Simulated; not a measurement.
## Molecular dynamics of H2LiOSi, charge +1

input.yaml

```yaml
crystal:
  periodic: [false, false, false]
  atoms:
    - { symbol: Li, position_ang: [-1.711794, -0.050615, 1.58077] }
    - { symbol: O, position_ang: [-0.377999, 0.116486, 0.43371] }
    - { symbol: Si, position_ang: [0.78586, 0.010084, -0.731983] }
    - { symbol: H, position_ang: [0.77361, -1.271066, -1.535059] }
    - { symbol: H, position_ang: [0.530323, 1.195121, 0.252561] }
total_charge: 1
basis:
  gaussian: { orbitals: def2-SVP }
hamiltonian:
  xc: pbe0
  dispersion: d4
md:
  timestep: 0.5
  n_steps: 200
  ensemble: nve
  temperature: 300.0
  initial_velocities: maxwell_boltzmann
  seed: 5812
```

Run as:

```bash
$ dft run input.yaml --threads 1 --pin off --max-ram 2048MiB --backend cpu --events-out ev --progress --plain --runs-dir out
```

It starts at the highest image of a converged band. Of that band: Neighbouring images differ by up to 2.1 eV, so the band resolves the path poorly. A vibrational analysis at the climbing image gives one clearly imaginary mode, 1614i cm⁻¹: a first-order saddle point.

Output, in part (step lines, the closing report, with atoms numbered from 0):

```
md step     0: t =     0.00 fs  T =   300.0 K  F+E_penalty+E_count = -10143.94167693 eV  E_kin = 0.116334 eV  conserved = -10143.82534293 eV  (24 SCF iters)
[... lines left out ...]
Total energy: -10144.88034024 eV, -372.8174760568 hartree
Atom 0 at    -1.244846    -0.604807     0.619472 Å, force    -2.832702     0.232149     3.179729 eV/Å
Atom 1 at    -0.184590     0.642687     0.730381 Å, force     3.743504     1.633136    -1.917934 eV/Å
Atom 2 at     0.618366    -0.167582    -0.722163 Å, force    -1.580856     0.125054     1.160319 eV/Å
Atom 3 at    -0.750598    -1.092052    -0.509087 Å, force     2.289981    -0.799323    -2.949842 eV/Å
Atom 4 at     0.436578     1.429942     0.862658 Å, force    -1.619928    -1.191015     0.527728 eV/Å
Dipole moment:    -0.401084    -0.224393     0.218221 e Å
```

The steps, from the saved trajectory:

```
time (fs)  T (K)  potential energy less start (eV)  conserved less start (meV/atom)
      0.0    300                             0.000                             0.00
      3.0    216                             0.033                             0.07
      6.0    309                            -0.003                             0.09
      9.0    883                            -0.225                             0.28
     12.0   2530                            -0.871                            -1.18
     15.0   3982                            -1.438                            -2.04
     18.0   2237                            -0.749                             0.40
     21.0   3331                            -1.186                            -2.06
     24.0   2910                            -1.024                            -2.48
     27.0   2023                            -0.667                             0.31
     30.0   2867                            -0.998                            -0.48
     33.0   1940                            -0.625                             2.20
     36.0   2255                            -0.758                             0.07
     39.0   2644                            -0.909                            -0.13
     42.0   2259                            -0.748                             2.38
     45.0   2804                            -0.973                            -0.31
     48.0   2015                            -0.664                             0.20
     51.0   1467                            -0.446                             1.32
     54.0   2748                            -0.953                            -0.73
     57.0   2725                            -0.939                             0.25
     60.0   3375                            -1.191                             0.22
     63.0   3811                            -1.367                            -1.05
     66.0   2029                            -0.669                             0.40
     69.0   2489                            -0.859                            -2.08
     72.0   4094                            -1.482                            -2.15
     75.0   3589                            -1.274                             0.37
     78.0   5346                            -1.974                            -3.51
     81.0   4631                            -1.695                            -3.14
     84.0   2334                            -0.786                             0.65
     87.0   3578                            -1.286                            -2.95
     90.0   3651                            -1.316                            -3.31
     93.0   2439                            -0.827                             0.51
     96.0   4180                            -1.519                            -2.79
     99.0   2635                            -0.920                            -2.91
```

All steps were run. The conserved energy stayed within 3.7 meV per atom of its start (net change -1.5 meV per atom), so the integration is sound. The system heated up, since it started high on the potential surface and ran downhill. A run of 0.1 ps of so small a system gives no equilibrium averages. The orbitals stay closed-shell, which can raise the energy where a bond breaks towards radicals; this wasn't checked here. Limits of this set-up: the dipole of an ion depends on the origin.

The step under study would form O2–H5 and break Si3–H5. These pairs go: O2–H5 1.42 → 1.01 Å, Si3–H5 1.56 → 2.26 Å. In the last frame they stand as after the step (other bonds may differ from the relaxed reactants and products). Also joined: Li1–Si3 3.40 → 2.34 Å, Li1–H4 4.17 → 1.32 Å. It ends as one piece, H2LiOSi (total charge +1). Pairs count as bonded within 1.25 times the sum of covalent radii (0.12 Å more for H–H).

Last frame:

```xyz
5
Properties=species:S:1:pos:R:3
Li -1.245 -0.605 0.620
O -0.185 0.643 0.730
Si 0.618 -0.168 -0.722
H -0.751 -1.092 -0.509
H 0.437 1.430 0.863
```

Time of the run: 5.2 min on 1 thread of AMD EPYC 7R43 64-Core Processor (Zen 3), with other jobs on the host, peak memory 0.12 GiB.
